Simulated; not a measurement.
Input (B3LYP-D3(BJ)/def2-TZVP):

Input:
```yaml
crystal:
  periodic: [false, false, false]
  atoms:
    - {symbol: C, position_ang: [-1.15248065, 0.15530149, -0.12643271]}
    - {symbol: C, position_ang: [0.23705077, 0.10083582, 0.48029880]}
    - {symbol: O, position_ang: [1.17845747, -0.37915441, -0.29246836]}
    - {symbol: H, position_ang: [-1.19061823, 0.81243426, -1.00374565]}
    - {symbol: H, position_ang: [-1.84327678, 0.52850934, 0.62808271]}
    - {symbol: H, position_ang: [-1.46909320, -0.84233405, -0.43190649]}
    - {symbol: H, position_ang: [0.56790763, 0.99780181, 1.02411967]}
basis:
  gaussian:
    orbitals: def2-TZVP
hamiltonian:
  xc: b3lyp
  dispersion: d3bj
magnetization: {spin_polarized: true, initial_magnetization: 2}
phonons: {temperatures: {t_min: 298.15, t_max: 298.15, t_step: 100}}
```

Output:

```
Functional definition: B3LYP
integrals: 0.03 GiB planned
687 factors; their error is unknown
mean field: 0.39 GiB planned
mean field evaluation 1: about -4179.2745 eV, gradient 3.4e1 eV
mean field evaluation 2: about -4176.9812 eV, gradient 3.9e1 eV
mean field evaluation 4: about -4184.5639 eV, gradient 3.3e0 eV
mean field evaluation 8: about -4184.6065 eV, gradient 9.1e-2 eV
mean field evaluation 16: about -4184.6001 eV, gradient 1.2e-4 eV
mean field -4184.60005721 eV, -153.7812156787 hartree, gradient 6.4e-5 eV, S^2 2.006134; 0 other end points of the search recorded, 0 dependent functions left out
the calculation of the forces begins
reference -4184.60027603 eV, -153.7812237202 hartree; 13, 11 occupied and 104, 106 virtual orbitals, 687 factors
these checks for a lower state are left out or cut short: stability, starts, cluster_reference, orbital_swaps, neighbouring_geometries, increment
integrals: 0.03 GiB planned
687 factors; their error is unknown
mean field: 0.39 GiB planned
mean field -4184.59991360 eV, -153.7812104011 hartree, gradient 2.9e-6 eV, S^2 2.006130; 0 other end points of the search recorded, 0 dependent functions left out
the calculation of the forces begins
reference -4184.60013253 eV, -153.7812184467 hartree; 13, 11 occupied and 104, 106 virtual orbitals, 687 factors
these checks for a lower state are left out or cut short: stability, starts, cluster_reference, orbital_swaps, neighbouring_geometries, increment
integrals: 0.03 GiB planned
687 factors; their error is unknown
mean field: 0.39 GiB planned
mean field evaluation 32: about -4184.5999 eV, gradient 2.2e-6 eV
mean field -4184.59993366 eV, -153.7812111384 hartree, gradient 2.2e-6 eV, S^2 2.006138; 0 other end points of the search recorded, 0 dependent functions left out
the calculation of the forces begins
reference -4184.60015237 eV, -153.7812191759 hartree; 13, 11 occupied and 104, 106 virtual orbitals, 687 factors
these checks for a lower state are left out or cut short: stability, starts, cluster_reference, orbital_swaps, neighbouring_geometries, increment
integrals: 0.03 GiB planned
687 factors; their error is unknown
mean field: 0.39 GiB planned
mean field -4184.59989384 eV, -153.7812096751 hartree, gradient 2.9e-6 eV, S^2 2.006135; 0 other end points of the search recorded, 0 dependent functions left out
the calculation of the forces begins
reference -4184.60011274 eV, -153.7812177193 hartree; 13, 11 occupied and 104, 106 virtual orbitals, 687 factors
these checks for a lower state are left out or cut short: stability, starts, cluster_reference, orbital_swaps, neighbouring_geometries, increment
integrals: 0.03 GiB planned
687 factors; their error is unknown
mean field: 0.39 GiB planned
mean field -4184.59989260 eV, -153.7812096294 hartree, gradient 2.3e-6 eV, S^2 2.006133; 0 other end points of the search recorded, 0 dependent functions left out
the calculation of the forces begins
reference -4184.60011135 eV, -153.7812176683 hartree; 13, 11 occupied and 104, 106 virtual orbitals, 687 factors
these checks for a lower state are left out or cut short: stability, starts, cluster_reference, orbital_swaps, neighbouring_geometries, increment
integrals: 0.03 GiB planned
687 factors; their error is unknown
mean field: 0.39 GiB planned
mean field -4184.59990278 eV, -153.7812100036 hartree, gradient 1.8e-6 eV, S^2 2.006134; 0 other end points of the search recorded, 0 dependent functions left out
the calculation of the forces begins
reference -4184.60012160 eV, -153.7812180451 hartree; 13, 11 occupied and 104, 106 virtual orbitals, 687 factors
these checks for a lower state are left out or cut short: stability, starts, cluster_reference, orbital_swaps, neighbouring_geometries, increment
integrals: 0.03 GiB planned
[...]
the calculation of the forces begins
reference -4184.60024959 eV, -153.7812227485 hartree; 13, 11 occupied and 104, 106 virtual orbitals, 687 factors
these checks for a lower state are left out or cut short: stability, starts, cluster_reference, orbital_swaps, neighbouring_geometries, increment
integrals: 0.03 GiB planned
687 factors; their error is unknown
mean field: 0.39 GiB planned
mean field -4184.60000151 eV, -153.7812136318 hartree, gradient 2.7e-6 eV, S^2 2.006135; 0 other end points of the search recorded, 0 dependent functions left out
the calculation of the forces begins
reference -4184.60022037 eV, -153.7812216745 hartree; 13, 11 occupied and 104, 106 virtual orbitals, 687 factors
these checks for a lower state are left out or cut short: stability, starts, cluster_reference, orbital_swaps, neighbouring_geometries, increment
integrals: 0.03 GiB planned
687 factors; their error is unknown
mean field: 0.39 GiB planned
mean field evaluation 224: about -4184.5998 eV, gradient 2.8e-1 eV
mean field -4184.59999703 eV, -153.7812134671 hartree, gradient 2.6e-6 eV, S^2 2.006134; 0 other end points of the search recorded, 0 dependent functions left out
the calculation of the forces begins
reference -4184.60021582 eV, -153.7812215075 hartree; 13, 11 occupied and 104, 106 virtual orbitals, 687 factors
these checks for a lower state are left out or cut short: stability, starts, cluster_reference, orbital_swaps, neighbouring_geometries, increment
integrals: 0.03 GiB planned
687 factors; their error is unknown
mean field: 0.39 GiB planned
mean field -4184.60002126 eV, -153.7812143576 hartree, gradient 2.8e-6 eV, S^2 2.006135; 0 other end points of the search recorded, 0 dependent functions left out
the calculation of the forces begins
reference -4184.60024005 eV, -153.7812223977 hartree; 13, 11 occupied and 104, 106 virtual orbitals, 687 factors
these checks for a lower state are left out or cut short: stability, starts, cluster_reference, orbital_swaps, neighbouring_geometries, increment
integrals: 0.03 GiB planned
687 factors; their error is unknown
mean field: 0.39 GiB planned
mean field -4184.60004932 eV, -153.7812153887 hartree, gradient 2.6e-6 eV, S^2 2.006134; 0 other end points of the search recorded, 0 dependent functions left out
the calculation of the forces begins
reference -4184.60026818 eV, -153.7812234317 hartree; 13, 11 occupied and 104, 106 virtual orbitals, 687 factors
these checks for a lower state are left out or cut short: stability, starts, cluster_reference, orbital_swaps, neighbouring_geometries, increment
integrals: 0.03 GiB planned
687 factors; their error is unknown
mean field: 0.39 GiB planned
mean field -4184.59996105 eV, -153.7812121447 hartree, gradient 2.5e-6 eV, S^2 2.006134; 0 other end points of the search recorded, 0 dependent functions left out
the calculation of the forces begins
reference -4184.60017979 eV, -153.7812201834 hartree; 13, 11 occupied and 104, 106 virtual orbitals, 687 factors
these checks for a lower state are left out or cut short: stability, starts, cluster_reference, orbital_swaps, neighbouring_geometries, increment
integrals: 0.03 GiB planned
687 factors; their error is unknown
mean field: 0.39 GiB planned
mean field evaluation 256: about -4184.6000 eV, gradient 2.7e-6 eV
mean field -4184.59997574 eV, -153.7812126846 hartree, gradient 2.7e-6 eV, S^2 2.006134; 0 other end points of the search recorded, 0 dependent functions left out
the calculation of the forces begins
reference -4184.60019464 eV, -153.7812207290 hartree; 13, 11 occupied and 104, 106 virtual orbitals, 687 factors
these checks for a lower state are left out or cut short: stability, starts, cluster_reference, orbital_swaps, neighbouring_geometries, increment
integrals: 0.03 GiB planned
687 factors; their error is unknown
mean field: 0.39 GiB planned
mean field -4184.60003193 eV, -153.7812147496 hartree, gradient 2.6e-6 eV, S^2 2.006135; 0 other end points of the search recorded, 0 dependent functions left out
the calculation of the forces begins
reference -4184.60025073 eV, -153.7812227904 hartree; 13, 11 occupied and 104, 106 virtual orbitals, 687 factors
these checks for a lower state are left out or cut short: stability, starts, cluster_reference, orbital_swaps, neighbouring_geometries, increment
integrals: 0.03 GiB planned
687 factors; their error is unknown
mean field: 0.39 GiB planned
mean field -4184.60004043 eV, -153.7812150622 hartree, gradient 2.6e-6 eV, S^2 2.006134; 0 other end points of the search recorded, 0 dependent functions left out
the calculation of the forces begins
reference -4184.60025928 eV, -153.7812231045 hartree; 13, 11 occupied and 104, 106 virtual orbitals, 687 factors
these checks for a lower state are left out or cut short: stability, starts, cluster_reference, orbital_swaps, neighbouring_geometries, increment
integrals: 0.03 GiB planned
687 factors; their error is unknown
mean field: 0.39 GiB planned
mean field -4184.60005201 eV, -153.7812154877 hartree, gradient 2.5e-6 eV, S^2 2.006135; 0 other end points of the search recorded, 0 dependent functions left out
the calculation of the forces begins
reference -4184.60027087 eV, -153.7812235304 hartree; 13, 11 occupied and 104, 106 virtual orbitals, 687 factors
these checks for a lower state are left out or cut short: stability, starts, cluster_reference, orbital_swaps, neighbouring_geometries, increment
integrals: 0.03 GiB planned
687 factors; their error is unknown
mean field: 0.39 GiB planned
mean field -4184.60002201 eV, -153.7812143852 hartree, gradient 2.8e-6 eV, S^2 2.006134; 0 other end points of the search recorded, 0 dependent functions left out
the calculation of the forces begins
reference -4184.60024080 eV, -153.7812224255 hartree; 13, 11 occupied and 104, 106 virtual orbitals, 687 factors
these checks for a lower state are left out or cut short: stability, starts, cluster_reference, orbital_swaps, neighbouring_geometries, increment
integrals: 0.03 GiB planned
687 factors; their error is unknown
mean field: 0.39 GiB planned
mean field evaluation 288: about -4184.6000 eV, gradient 1.7e-4 eV
mean field -4184.59999936 eV, -153.7812135527 hartree, gradient 2.4e-6 eV, S^2 2.006139; 0 other end points of the search recorded, 0 dependent functions left out
the calculation of the forces begins
reference -4184.60021825 eV, -153.7812215969 hartree; 13, 11 occupied and 104, 106 virtual orbitals, 687 factors
these checks for a lower state are left out or cut short: stability, starts, cluster_reference, orbital_swaps, neighbouring_geometries, increment
integrals: 0.03 GiB planned
687 factors; their error is unknown
mean field: 0.39 GiB planned
mean field -4184.59999021 eV, -153.7812132164 hartree, gradient 2.8e-6 eV, S^2 2.006129; 0 other end points of the search recorded, 0 dependent functions left out
the calculation of the forces begins
reference -4184.60020896 eV, -153.7812212553 hartree; 13, 11 occupied and 104, 106 virtual orbitals, 687 factors
these checks for a lower state are left out or cut short: stability, starts, cluster_reference, orbital_swaps, neighbouring_geometries, increment
integrals: 0.03 GiB planned
687 factors; their error is unknown
mean field: 0.39 GiB planned
mean field -4184.60003550 eV, -153.7812148808 hartree, gradient 2.9e-6 eV, S^2 2.006136; 0 other end points of the search recorded, 0 dependent functions left out
the calculation of the forces begins
reference -4184.60025435 eV, -153.7812229236 hartree; 13, 11 occupied and 104, 106 virtual orbitals, 687 factors
these checks for a lower state are left out or cut short: stability, starts, cluster_reference, orbital_swaps, neighbouring_geometries, increment
integrals: 0.03 GiB planned
687 factors; their error is unknown
mean field: 0.39 GiB planned
mean field -4184.60002013 eV, -153.7812143160 hartree, gradient 2.0e-6 eV, S^2 2.006133; 0 other end points of the search recorded, 0 dependent functions left out
the calculation of the forces begins
reference -4184.60023892 eV, -153.7812223563 hartree; 13, 11 occupied and 104, 106 virtual orbitals, 687 factors
Total energy: -4184.74679280 eV, -153.7866081121 hartree
Atom 0 at    -1.152481     0.155301    -0.126433 Å, force     0.000093     0.000023     0.000634 eV/Å
Atom 1 at     0.237051     0.100836     0.480299 Å, force    -0.001344    -0.000320    -0.000883 eV/Å
Atom 2 at     1.178457    -0.379154    -0.292468 Å, force     0.000427     0.000967     0.001041 eV/Å
Atom 3 at    -1.190618     0.812434    -1.003746 Å, force     0.000083     0.000184    -0.000050 eV/Å
Atom 4 at    -1.843277     0.528509     0.628083 Å, force    -0.000200    -0.000063    -0.000150 eV/Å
Atom 5 at    -1.469093    -0.842334    -0.431906 Å, force    -0.000273    -0.000303    -0.000045 eV/Å
Atom 6 at     0.567908     0.997802     1.024120 Å, force     0.001215    -0.000488    -0.000546 eV/Å
Dipole moment:    -0.290430     0.225458     0.043639 e Å
Vibrations: 199.00 367.39 615.69 917.25 976.40 1016.25 1169.52 1265.57 1390.92 1462.08 1486.64 2960.44 2989.98 3080.11 3127.41 cm⁻¹, zero-point energy 1.427346 eV
```
